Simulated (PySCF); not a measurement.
Isomers of C5H10O.

All values: CAM-B3LYP/def2-SVPD (PySCF) at GFN2-xTB geometries, gas phase, one conformer each. Core orbitals are frozen in the response; Δα² is half the sum of the squared differences of the principal polarisabilities.

Question: Rank by HOMO energy, highest first.
A. `[CH3:1][C:2](=[O:3])[CH:4]([CH3:5])[CH3:6]` with C1–C2–C4–C5 149°
B. `[CH2:1]=[CH:2][C:3]([CH3:4])([CH3:5])[OH:6]` with C1–C2–C3–C4 111°, C2–C3–O6–H -61° (2-methyl-3-buten-2-ol)
C. `[CH3:1][CH2:2][O:3][CH:4]1[CH2:5][CH2:6]1` with C1–C2–O3–C4 -70°, C2–O3–C4–C5 166°
D. `[CH2:1]=[CH:2][O:3][CH:4]([CH3:5])[CH3:6]` with C1–C2–O3–C4 0°, C2–O3–C4–C5 -158°
E. `[OH:1][CH2:2][CH:3]1[CH2:4][CH2:5][CH2:6]1` with H–O1–C2–C3 -55°, O1–C2–C3–C4 75°, C2–C3–C4–C5 130°, C3–C4–C5–C6 -10°, C4–C5–C6–C3 10°, C2–C3–C6–C5 -130°
F. `[CH3:1]/[CH:2]=[CH:3]/[CH2:4][O:5][CH3:6]` with C2–C3–C4–O5 1°, C3–C4–O5–C6 180°

Answer: D (-8.02 eV), F (-8.24 eV), C (-8.44 eV), A (-8.64 eV), B (-8.95 eV), E (-9.22 eV).

Question: Rank by mean static polarisability, highest first.
A. `[CH2:1]=[CH:2][C@H:3]([CH3:4])[O:5][CH3:6]` with C1–C2–C3–C4 -114°, C2–C3–O5–C6 -68°
B. `[CH3:1][C:2](=[O:3])[CH:4]([CH3:5])[CH3:6]` with C1–C2–C4–C5 149°
C. `[CH2:1]1[CH2:2][CH2:3][O:4][CH2:5][CH2:6]1` with C6–C1–C2–C3 54°, C1–C2–C3–O4 -57°, C2–C3–O4–C5 60°, C3–O4–C5–C6 -60° (tetrahydropyran)

Answer: A (9.93 Å³), B (9.40 Å³), C (9.15 Å³).

Question: Rank by dipole moment, lowest first.
A. `[CH2:1]1[CH2:2][CH2:3][O:4][CH2:5][CH2:6]1` with C6–C1–C2–C3 54°, C1–C2–C3–O4 -57°, C2–C3–O4–C5 60°, C3–O4–C5–C6 -60° (tetrahydropyran)
B. `[CH3:1][CH2:2][CH2:3][CH2:4][CH:5]=[O:6]` with C1–C2–C3–C4 180°, C2–C3–C4–C5 180°, C3–C4–C5–O6 0°
C. `[CH2:1]=[CH:2][O:3][CH:4]([CH3:5])[CH3:6]` with C1–C2–O3–C4 0°, C2–O3–C4–C5 -158°
D. `[OH:1][CH2:2][CH:3]1[CH2:4][CH2:5][CH2:6]1` with H–O1–C2–C3 -55°, O1–C2–C3–C4 75°, C2–C3–C4–C5 130°, C3–C4–C5–C6 -10°, C4–C5–C6–C3 10°, C2–C3–C6–C5 -130°
E. `[CH3:1][C:2](=[O:3])[CH:4]([CH3:5])[CH3:6]` with C1–C2–C4–C5 149°
F. `[CH3:1][CH2:2][O:3][CH:4]1[CH2:5][CH2:6]1` with C1–C2–O3–C4 -70°, C2–O3–C4–C5 166°

Answer: C (1.09 D), F (1.33 D), A (1.59 D), D (1.90 D), B (2.85 D), E (3.01 D).

All values together:

```
       SMILES  μ (D)  HOMO (eV)  LUMO (eV)  α (Å³)  Δα (Å³)
      C=CCOCC   1.25      -8.75       1.33   10.15     4.51
C=C[C@H](C)OC   1.21      -8.93       1.19    9.93     2.34
  C=CC(C)(C)O   1.52      -8.95       1.17    9.85     2.64
     C1CCOCC1   1.59      -8.64       1.42    9.15     1.27
     CCOC1CC1   1.33      -8.44       1.51    9.40     2.24
  CC(=O)C(C)C   3.01      -8.64       0.79    9.40     1.55
     OCC1CCC1   1.90      -9.22       1.28    9.23     1.70
      CCCCC=O   2.85      -8.93       0.56    9.53     2.83
    C/C=C/COC   1.10      -8.24       1.44   10.14     4.34
    C=COC(C)C   1.09      -8.02       1.38    9.83     2.92
```

Conformers: `[CH2:1]=[CH:2][CH2:3][O:4][CH2:5][CH3:6]` with C1–C2–C3–O4 -141°, C2–C3–O4–C5 -178°, C3–O4–C5–C6 -179°; `[CH2:1]=[CH:2][C@H:3]([CH3:4])[O:5][CH3:6]` with C1–C2–C3–C4 -114°, C2–C3–O5–C6 -68°; `[CH2:1]=[CH:2][C:3]([CH3:4])([CH3:5])[OH:6]` with C1–C2–C3–C4 111°, C2–C3–O6–H -61°; `[CH2:1]1[CH2:2][CH2:3][O:4][CH2:5][CH2:6]1` with C6–C1–C2–C3 54°, C1–C2–C3–O4 -57°, C2–C3–O4–C5 60°, C3–O4–C5–C6 -60°; `[CH3:1][CH2:2][O:3][CH:4]1[CH2:5][CH2:6]1` with C1–C2–O3–C4 -70°, C2–O3–C4–C5 166°; `[CH3:1][C:2](=[O:3])[CH:4]([CH3:5])[CH3:6]` with C1–C2–C4–C5 149°; `[OH:1][CH2:2][CH:3]1[CH2:4][CH2:5][CH2:6]1` with H–O1–C2–C3 -55°, O1–C2–C3–C4 75°, C2–C3–C4–C5 130°, C3–C4–C5–C6 -10°, C4–C5–C6–C3 10°, C2–C3–C6–C5 -130°; `[CH3:1][CH2:2][CH2:3][CH2:4][CH:5]=[O:6]` with C1–C2–C3–C4 180°, C2–C3–C4–C5 180°, C3–C4–C5–O6 0°; `[CH3:1]/[CH:2]=[CH:3]/[CH2:4][O:5][CH3:6]` with C2–C3–C4–O5 1°, C3–C4–O5–C6 180°; `[CH2:1]=[CH:2][O:3][CH:4]([CH3:5])[CH3:6]` with C1–C2–O3–C4 0°, C2–O3–C4–C5 -158°.

Run times: 10 timed runs behind this (TDDFT CAM-B3LYP/def2-SVPD; inputs of 16 atoms) needed 26 to 60 s of wall time each (median 37 s), on one thread of Arm Neoverse N1 or Arm Neoverse V2 (where recorded). Some hosts were shared with other jobs, which can slow a run.
